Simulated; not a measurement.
Input for the program: U-CCSD(T)/cc-pV(D+d)Z on S2, 2S+1 = 3, a point of a bond scan (R = 4.378 Å). Files ending in .json are basis or fitting sets from the Basis Set Exchange.

Input:
```yaml
crystal:
  periodic: [false, false, false]
  atoms:
    - {symbol: S, position_ang: [-0.00000000, -0.00000000, -0.95183732]}
    - {symbol: S, position_ang: [0.00000000, 0.00000000, 3.42661435]}
basis:
  gaussian:
    orbitals: cc-pV_D+d_Z.json
magnetization: {spin_polarized: true, initial_magnetization: 2}
correlation: {method: ccsd_t, electrons: outside_noble_gas}
scf: {omitted_lower_state_checks: [cluster_reference]}
```

It printed:

```
Functional definition: HF
[...]
these checks for a lower state are left out or cut short: cluster_reference
integrals: 0.02 GiB planned
459 factors; integrals over basis functions are off by at most 7.2e-5 eV
mean field: 0.11 GiB planned
mean field evaluation 1: about -21624.1493 eV, gradient 4.3e0 eV
mean field evaluation 2: about -21624.1531 eV, gradient 4.3e0 eV
mean field evaluation 4: about -21624.3622 eV, gradient 2.4e-1 eV
mean field evaluation 8: about -21624.3619 eV, gradient 2.3e-2 eV
mean field evaluation 16: about -21624.3620 eV, gradient 4.9e-4 eV
mean field evaluation 32: about -21632.3852 eV, gradient 6.2e-3 eV
mean field evaluation 64: about -21626.7137 eV, gradient 8.7e0 eV
mean field evaluation 96: about -21632.3752 eV, gradient 7.2e-2 eV
mean field evaluation 128: about -21632.3753 eV, gradient 1.1e-2 eV
mean field evaluation 160: about -21624.3528 eV, gradient 2.2e-1 eV
mean field evaluation 192: about -21632.3829 eV, gradient 1.1e-2 eV
mean field evaluation 224: about -21628.7392 eV, gradient 1.2e-6 eV
mean field evaluation 256: about -21628.7207 eV, gradient 1.2e-6 eV
mean field evaluation 288: about -21629.3652 eV, gradient 4.0e0 eV
mean field evaluation 320: about -21632.3834 eV, gradient 2.2e-3 eV
mean field evaluation 352: about -21632.3824 eV, gradient 4.8e-2 eV
mean field evaluation 384: about -21632.3855 eV, gradient 3.5e-3 eV
mean field evaluation 416: about -21632.3834 eV, gradient 7.1e-4 eV
mean field evaluation 448: about -21632.3850 eV, gradient 8.0e-2 eV
mean field evaluation 480: about -21632.3142 eV, gradient 2.9e0 eV
mean field evaluation 512: about -21632.3850 eV, gradient 3.2e-2 eV
mean field evaluation 544: about -21632.3609 eV, gradient 3.1e-1 eV
mean field evaluation 576: about -21632.3666 eV, gradient 1.1e-2 eV
mean field evaluation 608: about -21632.3828 eV, gradient 2.1e-3 eV
mean field evaluation 640: about -21627.6413 eV, gradient 7.8e0 eV
mean field evaluation 672: about -21628.3195 eV, gradient 4.5e-1 eV
mean field evaluation 704: about -21624.3620 eV, gradient 3.6e-3 eV
mean field -21632.38548456 eV, -794.9755036002 hartree, gradient 1.5e-10 eV, S^2 3.029686; 27 other end points of the search recorded, 0 dependent functions left out
10 core orbitals not correlated
reference -21632.38548456 eV, -794.9755036002 hartree; 7, 5 occupied and 29, 31 virtual orbitals, 459 factors
second order -4.51665761 eV of doubles, -0.00000000 eV of singles
coupled cluster: 0.08 GiB planned
cycle   1  -5.36814141 eV  change   -8.5e-1 eV  update   6.4e-2
cycle   2  -5.66041062 eV  change   -2.9e-1 eV  update   2.9e-2
cycle   3  -5.70036972 eV  change   -4.0e-2 eV  update   1.8e-2
cycle   4  -5.74351553 eV  change   -4.3e-2 eV  update   1.5e-2
cycle   5  -5.78902258 eV  change   -4.6e-2 eV  update   8.9e-3
cycle   6  -5.79073931 eV  change   -1.7e-3 eV  update   2.2e-3
cycle   7  -5.79334989 eV  change   -2.6e-3 eV  update   6.4e-4
cycle   8  -5.79329198 eV  change    5.8e-5 eV  update   3.2e-4
cycle   9  -5.79283497 eV  change    4.6e-4 eV  update   1.8e-4
cycle  10  -5.79309063 eV  change   -2.6e-4 eV  update   7.7e-5
cycle  11  -5.79307963 eV  change    1.1e-5 eV  update   4.6e-5
cycle  12  -5.79310272 eV  change   -2.3e-5 eV  update   3.2e-5
cycle  13  -5.79307773 eV  change    2.5e-5 eV  update   1.7e-5
cycle  14  -5.79307306 eV  change    4.7e-6 eV  update   7.3e-6
coupled cluster: 0.08 GiB planned
perturbative correction -0.18456963 eV, -0.0067828087 hartree
WARN: the results are in doubt because among natural orbitals full CI differs from the method by -0.263 eV
Total energy: -21638.36312725 eV, -795.1951779170 hartree
In doubt: among natural orbitals full CI differs from the method by -0.263 eV
Checks for a lower state left out: cluster_reference
```

The calculation finished and met its thresholds. Its determinant has ⟨S²⟩ = 3.03, a mixture of spin states.

Warnings raised: large difference.

Cost: very roughly 15 core-seconds.
